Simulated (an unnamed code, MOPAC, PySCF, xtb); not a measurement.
Noncovalent pair: HCl (SMILES Cl) (first 2 atoms) with HCl (SMILES Cl); geometry from B3LYP-D3(BJ)/def2-TZVP, rigid monomers moved along the line of their centres of mass till Cl1···H4 is 3.48 Å.
(charge 0, multiplicity 1):
```csv
atom,x (Å),y (Å),z (Å)
Cl,0.1615,0.4701,0.0703
H,-0.6097,-0.4458,-0.3928
Cl,-0.9122,-1.3637,4.3113
H,-0.4927,-0.7183,3.2784
```

| level | interaction energy (meV) | minus MP2/CBS(aug-cc-pV(T+d)Z, aug-cc-pV(Q+d)Z) + ΔCCSD(T)/aug-cc-pV(T+d)Z | cost |
|---|---|---|---|
| GFN-FF | -44.4 | -4.2 | - |
| PM6 | -19.8 | 20.4 | - |
| GFN1-xTB | -20.1 | 20.1 | - |
| r2SCAN/def2-TZVPPD | -34.8 | 5.3 | ×2 |
| r2SCAN-D3(BJ)/def2-TZVPPD | -40.9 | -0.7 | ×2 |
| B3LYP/6-31G* (no counterpoise) | -33.8 | 6.4 | - |
| B3LYP/LANL2DZ (no counterpoise) | -40.3 | -0.1 | - |
| PBE0-D3(BJ)/def2-TZVPPD | -45.4 | -5.3 | ×1 |
| PBE0-D4/def2-TZVPPD | -44.0 | -3.9 | ×1 |
| MP2/aug-cc-pV(D+d)Z | -41.1 | -0.9 | - |
| MP2/aug-cc-pV(T+d)Z | -41.5 | -1.3 | - |
| MP2/aug-cc-pV(Q+d)Z | -42.3 | -2.1 | ×2 |
| SCS-MP2/aug-cc-pV(T+d)Z | -36.8 | 3.4 | - |
| MP2/CBS(aug-cc-pV(T+d)Z, aug-cc-pV(Q+d)Z) + ΔCCSD(T)/aug-cc-pV(T+d)Z | -40.2 | 0.0 | ×10 |

 The comparison column counts from a level with limits of its own.

The rows run from -45.4 (PBE0-D3(BJ)/def2-TZVPPD) to -19.8 meV (PM6). From aug-cc-pV(D+d)Z to aug-cc-pV(Q+d)Z MP2 changes by -1.2. The dispersion term adds -6.0 in r2SCAN-D3(BJ).

Counterpoise-corrected where a basis set is named; no monomer relaxation. Rows marked so take none.

Frozen-core correlation. CBS(a, b) extrapolates the correlation energy as X⁻³ and adds the Hartree–Fock energy of set b. Rows in 6-31G*, LANL2DZ carry no dispersion term and start afresh at each structure (6-31G* with six Cartesian d functions). LANL2DZ brings its own core potentials from Na on. The state reached by PM6 isn't checked.

Codes used: the unnamed code with Gaussian orbitals; MOPAC for PM6 (differences of heats of formation); PySCF for 6-31G* rows, LANL2DZ rows, the dispersion terms; xtb for the GFN methods. Each number belongs to the level named beside it.

Costs are rough ratios of core time to PBE/def2-TZVPPD (about 2.5 s over the structures, on one shared machine); a dash marks a level with no comparable run of its own.
